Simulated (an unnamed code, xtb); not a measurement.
System: formaldehyde, CH2O (charge 0, singlet). SMILES: O=C

Atoms: O1, C2, H3, H4. Bonds: O1-C2, C2-H3, C2-H4.

Optimised bond lengths (Å) and angles (degrees) at several levels: GFN-FF with xtb; GFN1-xTB with xtb; HF/def2-TZVP with the unnamed code.

```
coordinate  GFN-FF  GFN1-xTB  HF/def2-TZVP
----------  ------  --------  ------------
O1-C2        1.187       ___         1.177
C2-H3        1.079       ___         1.094
O1-C2-H3     119.6       ___         122.0
H3-C2-H4     120.8       ___         116.0
```

Task: Fill in the missing entries.

Result: 
- O1-C2, GFN1-xTB: 1.192
- C2-H3, GFN1-xTB: 1.107
- O1-C2-H3, GFN1-xTB: 123.3
- H3-C2-H4, GFN1-xTB: 113.3
